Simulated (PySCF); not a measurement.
# CN⁺ (triplet) at other levels of theory, part 2 of 3

PySCF 2.14.0; each run moves one setting of the base script, with the edits that it forces. Earlier steps stand in the parts before.

## Step 4: Geometry optimisation

Edit 2 changes step after the SCF: gradient → optimize.

Contents of input.py:

```python
from pyscf import gto, scf
from pyscf.geomopt.geometric_solver import optimize

mol = gto.M(
    atom='C 0 0 0; N 0 0 1.319',
    basis='jorge-dzp',
    charge=1,
    spin=2,
    verbose=4,
)
mf = scf.ROHF(mol)
mf.kernel()
mol_eq = optimize(mf, maxsteps=30)
print('optimised geometry (angstrom)')
print(mol_eq.tostring('raw'))
print('orbital energies (hartree):', mf.mo_energy[..., max(0, mol.nelec[1]-3):mol.nelec[0]+3].round(4))
```

Command:

```sh
> OMP_NUM_THREADS=1 python input.py
```

The log of the run:

```text
[... 36 set-up lines left out, the same as in an earlier log ...]
init E= -91.8788685699342
  HOMO = -0.257691706817436  LUMO = 0.0672479371723557  gap/eV = 8.84206
cycle= 1 E= -91.6088362963862  delta_E= 0.27  |g|=  0.5  |ddm|= 1.22
  HOMO = -0.772904738285842  LUMO = -0.354117734187188  gap/eV = 11.39577
cycle= 2 E= -91.7089290285835  delta_E= -0.1  |g|= 0.12  |ddm|= 0.635
  HOMO = -0.664240253207709  LUMO = -0.251247475324259  gap/eV = 11.23811
cycle= 3 E= -91.7142671226221  delta_E= -0.00534  |g|= 0.0846  |ddm|= 0.146
  HOMO = -0.653240185397195  LUMO = -0.249504066559094  gap/eV = 10.98622
cycle= 4 E= -91.7166723656259  delta_E= -0.00241  |g|= 0.0271  |ddm|= 0.0479
  HOMO = -0.651772244932786  LUMO = -0.246245742140065  gap/eV = 11.03494
cycle= 5 E= -91.7189995693389  delta_E= -0.00233  |g|= 0.0354  |ddm|= 0.0749
  HOMO = -0.649346515749283  LUMO = -0.245468517051457  gap/eV = 10.99008
cycle= 6 E= -91.7215142113259  delta_E= -0.00251  |g|= 0.0277  |ddm|= 0.0781
  HOMO = -0.64626499592643  LUMO = -0.242871588514205  gap/eV = 10.97689
cycle= 7 E= -91.7249233696241  delta_E= -0.00341  |g|= 0.0139  |ddm|= 0.151
  HOMO = -0.64761745398657  LUMO = -0.24373985833958  gap/eV = 10.99007
cycle= 8 E= -91.7224918124088  delta_E= 0.00243  |g|= 0.0252  |ddm|= 0.121
  HOMO = -0.646718958455363  LUMO = -0.242231064744221  gap/eV = 11.00668
cycle= 9 E= -91.7250050062522  delta_E= -0.00251  |g|= 0.0142  |ddm|= 0.108
  HOMO = -0.646201009565143  LUMO = -0.241734992560588  gap/eV = 11.00608
cycle= 10 E= -91.7254064982848  delta_E= -0.000401  |g|= 0.0104  |ddm|= 0.03
  HOMO = -0.645816539459435  LUMO = -0.24146051040286  gap/eV = 11.00309
cycle= 11 E= -91.7255165276057  delta_E= -0.00011  |g|= 0.00944  |ddm|= 0.0168
  HOMO = -0.646381977582195  LUMO = -0.240558964273152  gap/eV = 11.04301
cycle= 12 E= -91.725846106083  delta_E= -0.00033  |g|= 0.00225  |ddm|= 0.0728
  HOMO = -0.645134085208145  LUMO = -0.240689443716455  gap/eV = 11.00550
cycle= 13 E= -91.7258516386977  delta_E= -5.53e-06  |g|= 0.00179  |ddm|= 0.0186
  HOMO = -0.645061596313422  LUMO = -0.240506353248222  gap/eV = 11.00851
cycle= 14 E= -91.7258653391065  delta_E= -1.37e-05  |g|= 0.000265  |ddm|= 0.013
  HOMO = -0.645004940014058  LUMO = -0.240493786712051  gap/eV = 11.00731
cycle= 15 E= -91.7258655529792  delta_E= -2.14e-07  |g|= 5.19e-05  |ddm|= 0.00216
  HOMO = -0.644963364599203  LUMO = -0.240492010550696  gap/eV = 11.00623
cycle= 16 E= -91.7258655586369  delta_E= -5.66e-09  |g|= 3e-05  |ddm|= 0.00014
  HOMO = -0.644973069171385  LUMO = -0.240496136454809  gap/eV = 11.00638
cycle= 17 E= -91.725865560466  delta_E= -1.83e-09  |g|= 9.63e-06  |ddm|= 0.00022
  HOMO = -0.644975438626528  LUMO = -0.24049513145339  gap/eV = 11.00647
cycle= 18 E= -91.725865560755  delta_E= -2.89e-10  |g|= 8.57e-07  |ddm|= 5.57e-05
  HOMO = -0.64497606042676  LUMO = -0.240495212710158  gap/eV = 11.00648
Extra cycle  E= -91.7258655607561  delta_E= -1.07e-12  |g|= 9.67e-07  |ddm|= 2.21e-06
converged SCF energy = -91.7258655607561
Create scanner for <class 'pyscf.grad.rohf.Gradients'>
Create scanner for <class 'pyscf.scf.rohf.ROHF'>
input.py

Current date and time:

#|     Arguments passed to driver run_optimizer():      |#
logIni                    <dir>
maxiter                   30
----------------------------------------------------------
Custom engine selected.
Bonds will be generated from interatomic distances less than 1.20 times sum of covalent radii
6 internal coordinates being used (instead of 6 Cartesians)
Internal coordinate system (atoms numbered from 1):
Distance 1-2
Translation-X 1-2
Translation-Y 1-2
Translation-Z 1-2
Rotation-A 1-2
Rotation-B 1-2
Rotation-C 1-2
> ===== Optimization Info: ====
> Job type: Energy minimization
> Maximum number of optimization cycles: 30
> Initial / maximum trust radius (Angstrom): 0.100 / 0.300
> Convergence Criteria:
> Will converge when all 5 criteria are reached:
>  |Delta-E| < 1.00e-06
>  RMS-Grad  < 3.00e-04
>  Max-Grad  < 4.50e-04
>  RMS-Disp  < 1.20e-03
>  Max-Disp  < 1.80e-03
> === End Optimization Info ===

Geometry optimization cycle 1
Cartesian coordinates (Angstrom)
 Atom        New coordinates             dX        dY        dZ
   C   0.000000   0.000000   0.000000    0.000000  0.000000  0.000000
   N   0.000000   0.000000   1.319000    0.000000  0.000000  0.000000

WARN: Mole.unit (angstrom) is changed to Bohr

New geometry
   1 C      0.000000000000   0.000000000000   0.000000000000 AA    0.000000000000   0.000000000000   0.000000000000 Bohr
   2 N      0.000000000000   0.000000000000   1.319000000000 AA    0.000000000000   0.000000000000   2.492548758301 Bohr

******** <class 'pyscf.scf.hf.ROHF_Scanner'> ********
method = ROHF_Scanner
initial guess = minao
damping factor = 0
level_shift factor = 0
DIIS = <class 'pyscf.scf.diis.CDIIS'>
diis_start_cycle = 1
diis_space = 8
diis_damp = 0
SCF conv_tol = 1e-09
SCF conv_tol_grad = None
SCF max_cycles = 50
direct_scf = True
direct_scf_tol = 1e-13
num. doubly occ = 5  num. singly occ = 2
Set gradient conv threshold to 3.16228e-05
init E= -91.7258655607561
  HOMO = -0.644975917341171  LUMO = -0.24049519274714  gap/eV = 11.00648
cycle= 1 E= -91.725865560756  delta_E= 1.42e-14  |g|= 1.18e-06  |ddm|= 1.41e-06
  HOMO = -0.644976061666551  LUMO = -0.240495170345735  gap/eV = 11.00649
Extra cycle  E= -91.7258655607558  delta_E= 1.99e-13  |g|= 1.45e-06  |ddm|= 1.78e-06
converged SCF energy = -91.7258655607558

******** <class 'pyscf.grad.rhf.Gradients_Scanner'> for <class 'pyscf.scf.hf.ROHF_Scanner'> ********
unit = Eh/Bohr
--------------- ROHF_Scanner gradients ---------------
         x                y                z
0 C     0.0000000000    -0.0000000000    -0.1816791511
1 N    -0.0000000000     0.0000000000     0.1816791511
----------------------------------------------
cycle 1: E = -91.7258655608  dE = -91.7259  norm(grad) = 0.256933
Step    0 : Gradient = 1.817e-01/1.817e-01 (rms/max) Energy = -91.7258655608
Hessian Eigenvalues: 5.00000e-02 5.00000e-02 5.00000e-02 ... 5.00000e-02 5.00000e-02 6.21811e-01

Geometry optimization cycle 2
Cartesian coordinates (Angstrom)
 Atom        New coordinates             dX        dY        dZ
   C  -0.000000   0.000000   0.077307   -0.000000  0.000000  0.077307
   N   0.000000  -0.000000   1.241693    0.000000 -0.000000 -0.077307
New geometry
   1 C     -0.000000000000   0.000000000000   0.077306761448 AA   -0.000000000000   0.000000000000   0.146088606714 Bohr
   2 N      0.000000000000  -0.000000000000   1.241693238552 AA    0.000000000000  -0.000000000000   2.346460151587 Bohr

******** <class 'pyscf.scf.hf.ROHF_Scanner'> ********
method = ROHF_Scanner
initial guess = minao
damping factor = 0
level_shift factor = 0
DIIS = <class 'pyscf.scf.diis.CDIIS'>
diis_start_cycle = 1
diis_space = 8
diis_damp = 0
SCF conv_tol = 1e-09
SCF conv_tol_grad = None
SCF max_cycles = 50
direct_scf = True
direct_scf_tol = 1e-13
num. doubly occ = 5  num. singly occ = 2
Set gradient conv threshold to 3.16228e-05
init E= -92.0398894049076
  HOMO = -0.585783330113546  LUMO = -0.113908899735632  gap/eV = 12.84036
cycle= 1 E= -91.744478501431  delta_E= 0.295  |g|= 0.0829  |ddm|= 0.155
  HOMO = -0.711559793671783  LUMO = -0.19808442899048  gap/eV = 13.97238
cycle= 2 E= -91.7480641642497  delta_E= -0.00359  |g|= 0.0279  |ddm|= 0.0951
  HOMO = -0.693087402406844  LUMO = -0.185629203306555  gap/eV = 13.80864
cycle= 3 E= -91.7485383559221  delta_E= -0.000474  |g|= 0.016  |ddm|= 0.0288
  HOMO = -0.693546478419176  LUMO = -0.184897729627343  gap/eV = 13.84104
cycle= 4 E= -91.7486838973928  delta_E= -0.000146  |g|= 0.00814  |ddm|= 0.0212
  HOMO = -0.693457321482179  LUMO = -0.184636524702036  gap/eV = 13.84572
cycle= 5 E= -91.7487414993166  delta_E= -5.76e-05  |g|= 0.00313  |ddm|= 0.0161
  HOMO = -0.69338551397913  LUMO = -0.184579125780448  gap/eV = 13.84533
cycle= 6 E= -91.748744804886  delta_E= -3.31e-06  |g|= 0.000713  |ddm|= 0.0028
  HOMO = -0.693396447132147  LUMO = -0.184588700943416  gap/eV = 13.84536
cycle= 7 E= -91.7487453243816  delta_E= -5.19e-07  |g|= 0.000362  |ddm|= 0.00105
  HOMO = -0.693366263730561  LUMO = -0.184582912546093  gap/eV = 13.84470
cycle= 8 E= -91.7487455991246  delta_E= -2.75e-07  |g|= 0.000123  |ddm|= 0.000969
  HOMO = -0.69335080885556  LUMO = -0.184586274907011  gap/eV = 13.84419
cycle= 9 E= -91.7487456557598  delta_E= -5.66e-08  |g|= 1.92e-05  |ddm|= 0.000649
  HOMO = -0.693348049837722  LUMO = -0.184585411303122  gap/eV = 13.84414
cycle= 10 E= -91.748745656051  delta_E= -2.91e-10  |g|= 2.07e-06  |ddm|= 4.94e-05
  HOMO = -0.693348114386747  LUMO = -0.184585473468991  gap/eV = 13.84414
Extra cycle  E= -91.7487456560531  delta_E= -2.13e-12  |g|= 1.64e-06  |ddm|= 2.57e-06
converged SCF energy = -91.7487456560531

******** <class 'pyscf.grad.rhf.Gradients_Scanner'> for <class 'pyscf.scf.hf.ROHF_Scanner'> ********
unit = Eh/Bohr
--------------- ROHF_Scanner gradients ---------------
         x                y                z
0 C     0.0000000000    -0.0000000000     0.0718445690
1 N    -0.0000000000     0.0000000000    -0.0718445690
----------------------------------------------
cycle 2: E = -91.7487456561  dE = -0.0228801  norm(grad) = 0.101604
Step    1 : Displace = 7.731e-02/7.731e-02 (rms/max) Trust = 1.000e-01 (=) Grad = 7.184e-02/7.184e-02 (rms/max) E (change) = -91.7487456561 (-2.288e-02) Quality = 0.862
Hessian Eigenvalues: 5.00000e-02 5.00000e-02 5.00000e-02 ... 5.00000e-02 5.00000e-02 8.67705e-01

Geometry optimization cycle 3
Cartesian coordinates (Angstrom)
 Atom        New coordinates             dX        dY        dZ
   C  -0.000000  -0.000000   0.055399    0.000000 -0.000000 -0.021908
   N   0.000000   0.000000   1.263601   -0.000000  0.000000  0.021908
New geometry
   1 C     -0.000000000000  -0.000000000000   0.055399261222 AA   -0.000000000000  -0.000000000000   0.104689431213 Bohr
   2 N      0.000000000000   0.000000000000   1.263600738778 AA    0.000000000000   0.000000000000   2.387859327089 Bohr

******** <class 'pyscf.scf.hf.ROHF_Scanner'> ********
method = ROHF_Scanner
initial guess = minao
damping factor = 0
level_shift factor = 0
DIIS = <class 'pyscf.scf.diis.CDIIS'>
diis_start_cycle = 1
diis_space = 8
diis_damp = 0
SCF conv_tol = 1e-09
SCF conv_tol_grad = None
SCF max_cycles = 50
direct_scf = True
direct_scf_tol = 1e-13
num. doubly occ = 5  num. singly occ = 2
Set gradient conv threshold to 3.16228e-05
init E= -91.6704297033669
  HOMO = -0.709308475637155  LUMO = -0.223296439015542  gap/eV = 13.22506
cycle= 1 E= -91.7500129674614  delta_E= -0.0796  |g|= 0.0233  |ddm|= 0.045
  HOMO = -0.673307588597599  LUMO = -0.197670321798107  gap/eV = 12.94275
cycle= 2 E= -91.7502562161013  delta_E= -0.000243  |g|= 0.00661  |ddm|= 0.0248
  HOMO = -0.678371529304581  LUMO = -0.201253265396343  gap/eV = 12.98305
cycle= 3 E= -91.7502790064687  delta_E= -2.28e-05  |g|= 0.00337  |ddm|= 0.00634
  HOMO = -0.678098105548774  LUMO = -0.201282176938474  gap/eV = 12.97482
cycle= 4 E= -91.7502855360901  delta_E= -6.53e-06  |g|= 0.00206  |ddm|= 0.00499
  HOMO = -0.678126143714284  LUMO = -0.201290180770151  gap/eV = 12.97537
cycle= 5 E= -91.7502881441995  delta_E= -2.61e-06  |g|= 0.000687  |ddm|= 0.00266
  HOMO = -0.678138955813179  LUMO = -0.20132990116393  gap/eV = 12.97464
cycle= 6 E= -91.7502883880298  delta_E= -2.44e-07  |g|= 0.000111  |ddm|= 0.00107
  HOMO = -0.678142150009361  LUMO = -0.201336887441286  gap/eV = 12.97453
cycle= 7 E= -91.75028839427  delta_E= -6.24e-09  |g|= 3.13e-05  |ddm|= 0.000172
  HOMO = -0.678142603911333  LUMO = -0.201337283965056  gap/eV = 12.97453
cycle= 8 E= -91.7502883947849  delta_E= -5.15e-10  |g|= 1.16e-05  |ddm|= 3.08e-05
  HOMO = -0.678142265013896  LUMO = -0.201337088379248  gap/eV = 12.97453
Extra cycle  E= -91.7502883949657  delta_E= -1.81e-10  |g|= 7.17e-06  |ddm|= 1.58e-05
converged SCF energy = -91.7502883949657

******** <class 'pyscf.grad.rhf.Gradients_Scanner'> for <class 'pyscf.scf.hf.ROHF_Scanner'> ********
unit = Eh/Bohr
--------------- ROHF_Scanner gradients ---------------
         x                y                z
0 C     0.0000000000    -0.0000000000    -0.0298276869
1 N    -0.0000000000     0.0000000000     0.0298276869
----------------------------------------------
cycle 3: E = -91.750288395  dE = -0.00154274  norm(grad) = 0.0421827
Step    2 : Displace = 2.191e-02/2.191e-02 (rms/max) Trust = 1.414e-01 (+) Grad = 2.983e-02/2.983e-02 (rms/max) E (change) = -91.7502883950 (-1.543e-03) Quality = 0.519
Hessian Eigenvalues: 5.00000e-02 5.00000e-02 5.00000e-02 ... 5.00000e-02 5.00000e-02 1.22795e+00

Geometry optimization cycle 4
Cartesian coordinates (Angstrom)
 Atom        New coordinates             dX        dY        dZ
   C  -0.000000   0.000000   0.061826   -0.000000  0.000000  0.006427
   N   0.000000  -0.000000   1.257174    0.000000 -0.000000 -0.006427
New geometry
   1 C     -0.000000000000   0.000000000000   0.061826285507 AA   -0.000000000000   0.000000000000   0.116834746907 Bohr
   2 N      0.000000000000  -0.000000000000   1.257173714493 AA    0.000000000000  -0.000000000000   2.375714011394 Bohr

******** <class 'pyscf.scf.hf.ROHF_Scanner'> ********
method = ROHF_Scanner
initial guess = minao
damping factor = 0
level_shift factor = 0
DIIS = <class 'pyscf.scf.diis.CDIIS'>
diis_start_cycle = 1
diis_space = 8
diis_damp = 0
SCF conv_tol = 1e-09
SCF conv_tol_grad = None
SCF max_cycles = 50
direct_scf = True
direct_scf_tol = 1e-13
num. doubly occ = 5  num. singly occ = 2
Set gradient conv threshold to 3.16228e-05
init E= -91.7747083610632
  HOMO = -0.673264803014394  LUMO = -0.190120308484666  gap/eV = 13.14703
cycle= 1 E= -91.750665539176  delta_E= 0.024  |g|= 0.00692  |ddm|= 0.0131
  HOMO = -0.68393634657864  LUMO = -0.197595910802335  gap/eV = 13.23400
cycle= 2 E= -91.7506875674927  delta_E= -2.2e-05  |g|= 0.00205  |ddm|= 0.0075
  HOMO = -0.682417274233478  LUMO = -0.196536210815721  gap/eV = 13.22150
cycle= 3 E= -91.7506897321833  delta_E= -2.16e-06  |g|= 0.00109  |ddm|= 0.00195
  HOMO = -0.682482206029497  LUMO = -0.196511356924424  gap/eV = 13.22394
cycle= 4 E= -91.7506903605525  delta_E= -6.28e-07  |g|= 0.000632  |ddm|= 0.00149
  HOMO = -0.682479672860096  LUMO = -0.196507162084677  gap/eV = 13.22399
cycle= 5 E= -91.7506906286107  delta_E= -2.68e-07  |g|= 0.000199  |ddm|= 0.000914
  HOMO = -0.682475803867061  LUMO = -0.196496996928534  gap/eV = 13.22416
cycle= 6 E= -91.7506906467538  delta_E= -1.81e-08  |g|= 3.22e-05  |ddm|= 0.000285
  HOMO = -0.682475389009236  LUMO = -0.196495555717246  gap/eV = 13.22418
cycle= 7 E= -91.7506906472485  delta_E= -4.95e-10  |g|= 9.73e-06  |ddm|= 4.57e-05
  HOMO = -0.68247570424232  LUMO = -0.19649545177525  gap/eV = 13.22420
Extra cycle  E= -91.7506906472861  delta_E= -3.76e-11  |g|= 6.37e-06  |ddm|= 1.19e-05
converged SCF energy = -91.7506906472861

******** <class 'pyscf.grad.rhf.Gradients_Scanner'> for <class 'pyscf.scf.hf.ROHF_Scanner'> ********
unit = Eh/Bohr
--------------- ROHF_Scanner gradients ---------------
         x                y                z
0 C     0.0000000000    -0.0000000000    -0.0029133240
1 N    -0.0000000000     0.0000000000     0.0029133240
----------------------------------------------
cycle 4: E = -91.7506906473  dE = -0.000402252  norm(grad) = 0.00412006
Step    3 : Displace = 6.427e-03/6.427e-03 (rms/max) Trust = 1.414e-01 (=) Grad = 2.913e-03/2.913e-03 (rms/max) E (change) = -91.7506906473 (-4.023e-04) Quality = 1.110
Hessian Eigenvalues: 5.00000e-02 5.00000e-02 5.00000e-02 ... 5.00000e-02 5.00000e-02 1.10801e+00

Geometry optimization cycle 5
Cartesian coordinates (Angstrom)
 Atom        New coordinates             dX        dY        dZ
   C  -0.000000   0.000000   0.062522   -0.000000  0.000000  0.000696
   N   0.000000  -0.000000   1.256478    0.000000 -0.000000 -0.000696
New geometry
   1 C     -0.000000000000   0.000000000000   0.062521973684 AA   -0.000000000000   0.000000000000   0.118149407030 Bohr
   2 N      0.000000000000  -0.000000000000   1.256478026316 AA    0.000000000000  -0.000000000000   2.374399351271 Bohr

******** <class 'pyscf.scf.hf.ROHF_Scanner'> ********
method = ROHF_Scanner
initial guess = minao
damping factor = 0
level_shift factor = 0
DIIS = <class 'pyscf.scf.diis.CDIIS'>
diis_start_cycle = 1
diis_space = 8
diis_damp = 0
SCF conv_tol = 1e-09
SCF conv_tol_grad = None
SCF max_cycles = 50
direct_scf = True
direct_scf_tol = 1e-13
num. doubly occ = 5  num. singly occ = 2
Set gradient conv threshold to 3.16228e-05
init E= -91.7532858001872
  HOMO = -0.681953499235881  LUMO = -0.19527640588668  gap/eV = 13.24316
cycle= 1 E= -91.7506940124732  delta_E= 0.00259  |g|= 0.000746  |ddm|= 0.00142
  HOMO = -0.683107305632419  LUMO = -0.19608555864361  gap/eV = 13.25254
cycle= 2 E= -91.7506942654854  delta_E= -2.53e-07  |g|= 0.000218  |ddm|= 0.000805
  HOMO = -0.682943601375966  LUMO = -0.195971566217935  gap/eV = 13.25118
cycle= 3 E= -91.7506942896666  delta_E= -2.42e-08  |g|= 0.000116  |ddm|= 0.000207
  HOMO = -0.682950660442299  LUMO = -0.195969180600404  gap/eV = 13.25144
cycle= 4 E= -91.7506942965928  delta_E= -6.93e-09  |g|= 6.64e-05  |ddm|= 0.000157
  HOMO = -0.682950527790227  LUMO = -0.195968947522417  gap/eV = 13.25144
cycle= 5 E= -91.7506942995484  delta_E= -2.96e-09  |g|= 2.12e-05  |ddm|= 9.51e-05
  HOMO = -0.682950036010608  LUMO = -0.195967833154601  gap/eV = 13.25146
cycle= 6 E= -91.7506942997614  delta_E= -2.13e-10  |g|= 3.77e-06  |ddm|= 3.1e-05
  HOMO = -0.682950090226974  LUMO = -0.195967730338164  gap/eV = 13.25146
Extra cycle  E= -91.7506942997674  delta_E= -6e-12  |g|= 1.54e-06  |ddm|= 3.93e-06
converged SCF energy = -91.7506942997674

******** <class 'pyscf.grad.rhf.Gradients_Scanner'> for <class 'pyscf.scf.hf.ROHF_Scanner'> ********
unit = Eh/Bohr
--------------- ROHF_Scanner gradients ---------------
         x                y                z
0 C    -0.0000000000     0.0000000000     0.0001391541
1 N     0.0000000000    -0.0000000000    -0.0001391541
----------------------------------------------
cycle 5: E = -91.7506942998  dE = -3.65248e-06  norm(grad) = 0.000196794
Step    4 : Displace = 6.957e-04/6.957e-04 (rms/max) Trust = 2.000e-01 (+) Grad = 1.392e-04/1.392e-04 (rms/max) E (change) = -91.7506942998 (-3.652e-06) Quality = 0.954
Hessian Eigenvalues: 5.00000e-02 5.00000e-02 5.00000e-02 ... 5.00000e-02 5.00000e-02 1.16094e+00

Geometry optimization cycle 6
Cartesian coordinates (Angstrom)
 Atom        New coordinates             dX        dY        dZ
   C  -0.000000   0.000000   0.062490    0.000000 -0.000000 -0.000032
   N   0.000000  -0.000000   1.256510   -0.000000  0.000000  0.000032
New geometry
   1 C     -0.000000000000   0.000000000000   0.062490259160 AA   -0.000000000000   0.000000000000   0.118089475266 Bohr
   2 N      0.000000000000  -0.000000000000   1.256509740839 AA    0.000000000000  -0.000000000000   2.374459283035 Bohr

******** <class 'pyscf.scf.hf.ROHF_Scanner'> ********
method = ROHF_Scanner
initial guess = minao
damping factor = 0
level_shift factor = 0
DIIS = <class 'pyscf.scf.diis.CDIIS'>
diis_start_cycle = 1
diis_space = 8
diis_damp = 0
SCF conv_tol = 1e-09
SCF conv_tol_grad = None
SCF max_cycles = 50
direct_scf = True
direct_scf_tol = 1e-13
num. doubly occ = 5  num. singly occ = 2
Set gradient conv threshold to 3.16228e-05
init E= -91.7505762320592
  HOMO = -0.682973579096689  LUMO = -0.196023257397052  gap/eV = 13.25059
cycle= 1 E= -91.7506943074812  delta_E= -0.000118  |g|= 3.39e-05  |ddm|= 6.49e-05
  HOMO = -0.682921195866718  LUMO = -0.195986396755353  gap/eV = 13.25017
cycle= 2 E= -91.750694307999  delta_E= -5.18e-10  |g|= 9.36e-06  |ddm|= 3.63e-05
  HOMO = -0.682929033975514  LUMO = -0.195991989149178  gap/eV = 13.25023
Extra cycle  E= -91.7506943080481  delta_E= -4.91e-11  |g|= 4.26e-06  |ddm|= 9.76e-06
converged SCF energy = -91.7506943080481

******** <class 'pyscf.grad.rhf.Gradients_Scanner'> for <class 'pyscf.scf.hf.ROHF_Scanner'> ********
unit = Eh/Bohr
--------------- ROHF_Scanner gradients ---------------
         x                y                z
0 C     0.0000000000    -0.0000000000    -0.0000027297
1 N    -0.0000000000     0.0000000000     0.0000027297
----------------------------------------------
cycle 6: E = -91.750694308  dE = -8.28075e-09  norm(grad) = 3.86036e-06
Step    5 : Displace = 3.171e-05/3.171e-05 (rms/max) Trust = 2.828e-01 (+) Grad = 2.730e-06/2.730e-06 (rms/max) E (change) = -91.7506943080 (-8.281e-09) Quality = 0.993
Hessian Eigenvalues: 5.00000e-02 5.00000e-02 5.00000e-02 ... 5.00000e-02 5.00000e-02 1.16094e+00
Converged! =D

    #| If this code has benefited your research, please support us by citing: |#
    #| Wang, L.-P.; Song, C.C. (2016) "Geometry optimization made simple with |#
    #| translation and rotation coordinates", J. Chem, Phys. 144, 214108.     |#
    #|                                     |#
optimised geometry (angstrom)
C          -0.00000000        0.00000000        0.06249026
N           0.00000000       -0.00000000        1.25650974
orbital energies (hartree): [-1.5839 -1.0231 -0.8621 -0.7046 -0.645  -0.2405 -0.2093  0.0435]
```

Run time: 2.2 s. Hardware: 1 thread of Arm Neoverse V1, shared host.

Result: at the starting geometry E(SCF) = -91.725866 Eh (no change), optimised bond 1.194 Å in 6 steps; the optimisation lowers the energy by 0.676 eV.

Relaxation path:

| step | energy from step 1 (hartree) |
| --- | --- |
| 1 | 0.000000 |
| 2 | -0.022880 |
| 3 | -0.024423 |
| 4 | -0.024825 |
| 5 | -0.024829 |
| 6 | -0.024829 |

The bond:

| bond | before (Å) | after (Å) | change (Å) |
| --- | --- | --- | --- |
| C1–N2 | 1.319 | 1.194 | -0.125 |

(Continued in part 3 of 3.)
